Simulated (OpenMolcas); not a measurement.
# One shape, several levels: C3HN+ (SMILES [CH+]=[C]C#N)

Wanted: a comparison of 6 runs (UHF/3-21G, UB3LYP/6-31G*, UPBE0/def2-SVP, UBLYP/aug-cc-pVDZ, UPBE0/def2-TZVP) of C3HN+. 

Program for the calculation: OpenMolcas 26.06.

## 1. The structure to begin with

The species is C3HN+ (5 atoms), typed as a doublet with charge +1. SMILES: `[CH+]=[C]C#N`. Geometry: relaxed at GFN2-xTB.

Bond lengths: C1–C2 1.225 Å, C2–C3 1.354 Å, C3–N4 1.150 Å, C1–H5 1.070 Å. Angles: C1–C2–C3 179.6°, C2–C3–N4 178.0°, C2–C1–H5 179.1°.

## 2. Energy and forces at UHF/3-21G (run 1)

mol.input reads:

```
* C3HN Hartree-Fock

&GATEWAY
 BASLIB=$CurrDir
 COORD
 5
 angstrom
 C       -0.469000       1.146180      -0.370260
 C       -0.031310       0.059150      -0.012640
 C        0.459660      -1.141590       0.375610
 N        0.905610      -2.157750       0.678870
 H       -0.864950       2.094010      -0.671570
 BASIS=3-21G
 GROUP=NoSym

&SEWARD

&SCF
 UHF
 CHARGE=1
 SPIN=2
 THRESHOLDS=1e-10 1e-07 1e-07 1e-05
 PRORBITALS=1 2

&ALASKA
```

The basis set 3-21G is read from a file made from the Basis Set Exchange's data (not shown).

On the command line:

```
export MOLCAS_MEM=1860
pymolcas mol.input > mol.log
```

Standard output:

```text
--- Start Module: gateway ---

                                              &GATEWAY

                       available to each process: 1.9 GB of memory, 1 thread

 Basis Set     1 Label: C.3-21G
 Basis set is read from library:.
 basistype.tbl is not found

 Basis Set     2 Label: N.3-21G
 Basis set is read from library:.
 basistype.tbl is not found

 Basis Set     3 Label: H.3-21G
 Basis set is read from library:.
 basistype.tbl is not found

++    Symmetry information:
      ---------------------

                    Character Table for C1

                             E
                    a        1  x, y, xy, Rz, z, xz, Ry, yz, Rx, I
--

++    Basis set information:
      ----------------------

      Basis set label: C.3-21G.........

      Electronic valence basis set:
      ------------------
      Associated Effective Charge   6.000000 au
      Associated Actual Charge      6.000000 au
      Nuclear Model: Point charge

      Shell  nPrim  nBasis  Cartesian Spherical Contaminant
         s       6       3        X
         p       3       2        X

[... 128 lines left out ...]
      Nuclear repulsion energy =   77.14970886
[... 41 lines left out ...]
++ Convergence information
                               UHF SCF        iterations: Energy and convergence statistics
[... 40 lines left out ...]
       Convergence after  36 Iterations
[... 3 lines left out ...]
 *                                             SCF/KS-DFT Program, Final results                                             *
 *                                                       Final Results                                                       *
[... 147 lines left out ...]
      Title: Natural orbitals
[... 64 lines left out ...]
      Dipole Moment (debye):
[... 48 lines left out ...]
                     No automatic utilization of translational and rotational invariance of the energy is employed.

 Conventional ERI gradients!

 **************************************************
 *              Molecular gradients               *
 **************************************************

  Irreducible representation: a
 ------------------------------------------------------------------------------------------
                              X                       Y                       Z
 ------------------------------------------------------------------------------------------
  C1                8.61847359536494E-03   -1.83758494485211E-02    5.12083136744845E-03
  C2               -1.85777835956098E-02    4.79591868791793E-02   -1.63696413960097E-02
  C3                3.70257202499209E-02   -9.36768300180013E-02    3.13179229711804E-02
  N4               -2.50297871576048E-02    6.07915085118051E-02   -1.95071398488160E-02
  H5               -2.03662309207875E-03    3.30198407549709E-03   -5.61973093816448E-04
 ------------------------------------------------------------------------------------------

--- Stop Module: alaska /rc=_RC_ALL_IS_WELL_ ---

.##################.
.# Happy landing! #.
.##################.

    Timing: Wall=2.51 User=2.02 System=0.46
```

Run time: 2.8 s. Hardware: 1 thread of Arm Neoverse V2, shared host; peak memory 0.37 GiB.

## 3. Energy and forces at UB3LYP/6-31G(d) (spherical functions) (run 2)

run.inp reads:

```
* C3HN Kohn-Sham DFT
&gateway
baslib=$CurrDir
coord
5
angstrom
C       -0.469000       1.146180      -0.370260
C       -0.031310       0.059150      -0.012640
C        0.459660      -1.141590       0.375610
N        0.905610      -2.157750       0.678870
H       -0.864950       2.094010      -0.671570
basis=6-31Gs
group=NoSym
&seward
gridinput
Grid=UltraFine
End of Grid
&scf
uhf
charge=1
spin=2
ksdft=B3LYP
thresholds=1e-10 1e-07 1e-07 1e-05
prorbitals=1
&alaska
```

The basis set 6-31G* is read from a file made from the Basis Set Exchange's data (not shown).

On the command line:

```
export MOLCAS_MEM=1860
pymolcas run.inp > run.log
```

Standard output, shortened:

```text
--- Start Module: gateway ---
[...]
       Convergence after  24 Iterations
[...]
      Dipole Moment (debye):
[... 48 lines left out ...]
                     No automatic utilization of translational and rotational invariance of the energy is employed.
[...]
 *              Molecular gradients               *
 **************************************************
  Irreducible representation: a
 ------------------------------------------------------------------------------------------
                              X                       Y                       Z
 ------------------------------------------------------------------------------------------
  C1                9.32023770760537E-03   -2.08181685363318E-02    6.11450654681223E-03
  C2               -1.47280096747036E-02    3.64482476002985E-02   -1.19272347534338E-02
  C3                3.57351074124157E-02   -8.50255637854715E-02    2.66555243768523E-02
  N4               -3.28250027132189E-02    7.65626962855777E-02   -2.34896163308864E-02
  H5                2.49766726790535E-03   -7.16721156412481E-03    2.64682016063778E-03
 ------------------------------------------------------------------------------------------
--- Stop Module: alaska /rc=_RC_ALL_IS_WELL_ ---
[...]
```

Run time: 29 s. Hardware: 1 thread of Arm Neoverse V2, shared host; peak memory 0.39 GiB.

Runs 3 to 5 aren't shown in full; the table further down has their settings and results.

## 4. Energy and gradient at UPBE0/def2-TZVP (run 6)

run.inp reads:

```
* C3HN Kohn-Sham DFT
>>> EXPORT MOLCAS_PRINT=2
&gateway
baslib = $CurrDir
coord
5
bohr
C     -0.88628155     2.16596629    -0.69968999
C     -0.05916732     0.11177730    -0.02388614
C      0.86863151    -2.15729245     0.70980003
N      1.71135488    -4.07755655     1.28287837
H     -1.63451861     3.95710540    -1.26908337
basis = def2-TZVP
group = NoSym
&seward
gridinput
Grid=UltraFine
End of Grid
&scf
uhf
charge = 1
spin = 2
ksdft = PBE0
thresholds = 1e-10 1e-07 1e-07 1e-05
prorbitals = 1 1
&alaska
```

The basis set def2-TZVP is read from a file made from the Basis Set Exchange's data (not shown).

On the command line:

```
export MOLCAS_MEM=1860
pymolcas run.inp > run.log
```

Standard output, shortened:

```text
--- Start Module: gateway ---
[...]
       Convergence after  26 Iterations
[...]
      Dipole Moment (debye):
[... 48 lines left out ...]
                     No automatic utilization of translational and rotational invariance of the energy is employed.
[...]
 *              Molecular gradients               *
 **************************************************
  Irreducible representation: a
 ------------------------------------------------------------------------------------------
                              X                       Y                       Z
 ------------------------------------------------------------------------------------------
  C1                4.32457220141824E-03   -8.50560019541646E-03    2.10367871609485E-03
  C2               -1.19129200655834E-02    2.94017267604650E-02   -9.59607758383535E-03
  C3                2.74445092963422E-02   -6.63121019813402E-02    2.11403046917022E-02
  N4               -2.18667740229659E-02    5.14017549046830E-02   -1.59119757025588E-02
  H5                2.01061259079904E-03   -5.98577948841417E-03    2.26406987859384E-03
 ------------------------------------------------------------------------------------------
--- Stop Module: alaska /rc=_RC_ALL_IS_WELL_ ---
[...]
```

It took 2.1 min on 1 thread of Arm Neoverse V2, shared host; peak memory 0.91 GiB.

## 5. The series

| run | level | integration grid | Cartesian functions | energy (Eh) | HOMO energy (eV) | LUMO energy (eV) | ⟨S²⟩ | wall time |
| --- | --- | --- | --- | --- | --- | --- | --- | --- |
| 1 | UHF/3-21G | – | no | -167.229119 | -19.17 | -9.45 | 1.077 | 2.8 s |
| 2 | UB3LYP/6-31G* (spherical functions) | UltraFine | no | -169.156123 | -16.03 | -13.96 | 0.766 | 29 s |
| 3 | UPBE0/def2-SVP | UltraFine | no | -168.817771 | -16.46 | -13.89 | 0.772 | 28 s |
| 4 | UB3LYP/6-31G* (Cartesian functions) | UltraFine | yes | -169.160492 | -16.03 | -13.96 | 0.766 | 28 s |
| 5 | UBLYP/aug-cc-pVDZ | UltraFine | no | -169.141626 | -14.97 | -14.70 | 0.755 | 1.8 min |
| 6 | UPBE0/def2-TZVP | UltraFine | no | -169.009150 | -16.36 | -13.75 | 0.774 | 2.1 min |

## 6. What came out

| quantity | value |
| --- | --- |
| run 6: total energy | -169.00915 Eh |
| run 6: HOMO energy (highest over α and β) | -16.36 eV |
| run 6: LUMO energy (lowest over α and β) | -13.75 eV |
| run 6: ⟨S²⟩ | 0.774 |
| run 6: largest force on an atom | 3.847 eV/Å |

What this shows: Totals of different functionals can't be ranked against each other. Spin contamination: run 1 ⟨S²⟩ = 1.08. All runs together took 5.3 min, the longest 2.1 min.
